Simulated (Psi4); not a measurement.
# C2H6Si (SMILES CC[SiH]) at revPBE/cc-pVDZ

What is the vertical singlet–triplet gap of C2H6Si at revPBE/cc-pVDZ? 

The results are computed with Psi4 1.11.

**1. The molecule**

C2H6Si has 9 atoms, charge 0, and is taken as a singlet. As SMILES, `CC[SiH]`. The shape is that of a PBE0-D4/def2-TZVP optimisation. This is one conformer, not always the lowest.

Bond lengths: C1–C2 1.523 Å, C2–Si3 1.891 Å, C1–H4 1.094 Å, C1–H5 1.093 Å, C1–H6 1.092 Å, C2–H7 1.095 Å, C2–H8 1.111 Å, Si3–H9 1.532 Å. Some angles: C1–C2–Si3 121.0°, C1–C2–H7 111.7°, C1–C2–H8 109.8°, Si3–C2–H7 110.3°, Si3–C2–H8 97.9°, C2–C1–H4 112.0°, C2–C1–H5 111.1°, C2–C1–H6 111.0°, C2–Si3–H9 94.7°, H7–C2–H8 104.1°.

**2. Energy and forces at revPBE/cc-pVDZ**

c2h6si.in

```
memory 2200 mb

molecule geom {
  0 1
  C     -0.593600     0.495600    -0.562700
  C      0.423400    -0.563800    -0.158900
  Si     1.475100    -0.358700     1.398700
  H     -1.208900     0.173100    -1.407700
  H     -0.098000     1.423000    -0.860500
  H     -1.258400     0.736300     0.269500
  H      1.051000    -0.864800    -1.004300
  H     -0.103000    -1.497700     0.133400
  H      0.401100     0.410600     2.175300
  units angstrom
  symmetry c1
}

set {
  reference            rks
  puream               true
  e_convergence        1e-09
  d_convergence        1e-08
  scf_type             pk
  dft_radial_points    99
  dft_spherical_points 590
}

gradient('revpbe/cc-pVDZ')
print_variables()
```

Command:

```sh
psi4 c2h6si.in c2h6si.out -n 1
```

c2h6si.out, cut to the lines that bear on the results:

```text
[...]
  Running in c1 symmetry.
[...]
  Nuclear repulsion =   95.800476581944153
[...]
  Multiplicity = 1
[...]
  Nalpha       = 16
  Nbeta        = 16
[...]
    Number of basis functions: 76
[...]
   @RKS iter   1:  -368.72656299531002   -8.69317e-02   1.14611e-02 DIIS/ADIIS
[...]
   @RKS iter  12:  -369.15935305607218   -7.16227e-12   6.79866e-09 DIIS
[...]
    Orbital Energies [Eh]
    ---------------------
    Doubly Occupied:
       1A    -65.443186     2A     -9.904337     3A     -9.903500
       4A     -5.061781     5A     -3.475546     6A     -3.465576
       7A     -3.461892     8A     -0.690640     9A     -0.564744
      10A     -0.430879    11A     -0.395157    12A     -0.358347
      13A     -0.334036    14A     -0.308927    15A     -0.256534
      16A     -0.186484
[...]
  @RKS Final Energy:  -369.15935305607218
   => Energetics <=
    Nuclear Repulsion Energy =             95.8004765819441531
    One-Electron Energy =                -697.1606034920215507
    Two-Electron Energy =                 266.0706228127525037
    DFT Exchange-Correlation Energy =     -33.8698489587473262
    Empirical Dispersion Energy =           0.0000000000000000
    VV10 Nonlocal Energy =                  0.0000000000000000
    Total Energy =                       -369.1593530560721774
[...]
 Multipole Moments:
 ------------------------------------------------------------------------------------
     Multipole            Electronic (a.u.)      Nuclear  (a.u.)        Total (a.u.)
 ------------------------------------------------------------------------------------
 L = 1.  Multiply by 2.5417464519 to convert [e a0] to [Debye]
 Dipole X            :          4.4499938           -4.8060404           -0.3560467
 Dipole Y            :         -1.3726303            1.3678035           -0.0048268
 Dipole Z            :          3.1258452           -3.5177048           -0.3918595
 Magnitude           :                                                    0.5294775
[...]
  -Total Gradient:
     Atom            X                  Y                   Z
    ------   -----------------  -----------------  -----------------
       1       -0.000477013465     0.002110833805     0.000006823814
       2        0.001550543845    -0.004557925561     0.001832286342
       3       -0.013888837368     0.003794455974    -0.007147306409
       4        0.006653659482     0.002856721826     0.008903097537
       5       -0.004822480048    -0.009696823067     0.003217326413
       6        0.007328596857    -0.002925030359    -0.008006915126
       7       -0.006376808983     0.003731387671     0.008607291081
       8        0.004350044616     0.008933343765    -0.002782953929
       9        0.005682419957    -0.004248779562    -0.004630736725
[...]
```

It took 27 s on 1 thread of Intel Xeon Platinum 8488C (Sapphire Rapids), shared host; peak memory 1.5 GiB.

**3. The triplet**

run.py

```python
import psi4

psi4.set_memory(2200000000)
psi4.set_num_threads(1)
psi4.core.set_output_file('psi4.out', False)

geom = psi4.geometry("""
0 3
C     -0.593600     0.495600    -0.562700
C      0.423400    -0.563800    -0.158900
Si     1.475100    -0.358700     1.398700
H     -1.208900     0.173100    -1.407700
H     -0.098000     1.423000    -0.860500
H     -1.258400     0.736300     0.269500
H      1.051000    -0.864800    -1.004300
H     -0.103000    -1.497700     0.133400
H      0.401100     0.410600     2.175300
units angstrom
symmetry c1
""")

options = {'basis': 'cc-pVDZ', 'reference': 'uks', 'puream': True, 'e_convergence': 1e-09, 'd_convergence': 1e-08, 'scf_type': 'pk', 'dft_radial_points': 99, 'dft_spherical_points': 590, 'maxiter': 100}
psi4.set_options(options)

e = psi4.gradient("REVPBE")
print('gradient / Eh bohr^-1')
print(e.np.round(6))
```

Command:

```sh
python run.py
```

psi4.out, cut to the lines that bear on the results:

```text
[...]
  Running in c1 symmetry.
[...]
  Nuclear repulsion =   95.800476581944153
[...]
  Multiplicity = 3
[...]
  Nalpha       = 17
  Nbeta        = 15
[...]
    Number of basis functions: 76
[...]
   @UKS iter   1:  -368.67256356602041   -3.29322e-02   1.15268e-02 ADIIS/DIIS
[...]
   @UKS iter  14:  -369.11723925073755   -4.71800e-12   5.17923e-09 DIIS
[...]
   @S^2 Observed:                2.002936209E+00
[...]
  @UKS Final Energy:  -369.11723925073755
   => Energetics <=
    Nuclear Repulsion Energy =             95.8004765819441531
    One-Electron Energy =                -697.0003622752476531
    Two-Electron Energy =                 265.9548957645229166
    DFT Exchange-Correlation Energy =     -33.8722493219569856
    Empirical Dispersion Energy =           0.0000000000000000
    VV10 Nonlocal Energy =                  0.0000000000000000
    Total Energy =                       -369.1172392507375548
[...]
 Multipole Moments:
 ------------------------------------------------------------------------------------
     Multipole            Electronic (a.u.)      Nuclear  (a.u.)        Total (a.u.)
 ------------------------------------------------------------------------------------
 L = 1.  Multiply by 2.5417464519 to convert [e a0] to [Debye]
 Dipole X            :          4.6680762           -4.8060404           -0.1379642
 Dipole Y            :         -1.5255330            1.3678035           -0.1577295
 Dipole Z            :          3.1395307           -3.5177048           -0.3781741
 Magnitude           :                                                    0.4323522
[...]
  -Total Gradient:
     Atom            X                  Y                   Z
    ------   -----------------  -----------------  -----------------
       1       -0.010728587142    -0.005568744685    -0.008813218538
       2       -0.000072016820     0.027579259460     0.017212693347
       3        0.013169546156    -0.021081163492    -0.008519938983
       4        0.005148416941     0.006654433052     0.007477862857
       5       -0.004542359619    -0.010373013249     0.003107399051
       6        0.008160051530    -0.003138514382    -0.008048450144
       7       -0.004809572883     0.002039354081     0.010300413571
       8        0.004793916988     0.003295754119     0.003662655031
       9       -0.011119206364     0.000590230245    -0.016380088661
[...]
```

Standard output:

```text
gradient / Eh bohr^-1
[[-1.0729e-02 -5.5690e-03 -8.8130e-03]
 [-7.2000e-05  2.7579e-02  1.7213e-02]
 [ 1.3170e-02 -2.1081e-02 -8.5200e-03]
 [ 5.1480e-03  6.6540e-03  7.4780e-03]
 [-4.5420e-03 -1.0373e-02  3.1070e-03]
 [ 8.1600e-03 -3.1390e-03 -8.0480e-03]
 [-4.8100e-03  2.0390e-03  1.0300e-02]
 [ 4.7940e-03  3.2960e-03  3.6630e-03]
 [-1.1119e-02  5.9000e-04 -1.6380e-02]]
```

It took 38 s on 1 thread of Intel Xeon Platinum 8488C (Sapphire Rapids), shared host; peak memory 1.5 GiB.

**4. Results**

At revPBE/cc-pVDZ:

| quantity | value |
| --- | --- |
| singlet: total energy | -369.15935 Eh |
| singlet: dipole moment | 1.35 D |
| singlet: HOMO energy | -5.07 eV |
| singlet: LUMO energy | -3.21 eV |
| singlet: HOMO–LUMO gap | 1.86 eV |
| singlet: largest force on an atom | 0.827 eV/Å |
| triplet: total energy | -369.11724 Eh |
| triplet: dipole moment | 1.10 D |
| triplet: HOMO energy (highest over α and β) | -3.92 eV |
| triplet: ⟨S²⟩ | 2.003 |
| triplet: largest force on an atom | 1.672 eV/Å |
| vertical energy of the triplet above the singlet | 1.146 eV |

In words: At this shape the triplet lies 1.15 eV (111 kJ/mol) above the singlet. The largest force (singlet) is 0.83 eV/Å: the shape isn't a stationary point for this species at this level.
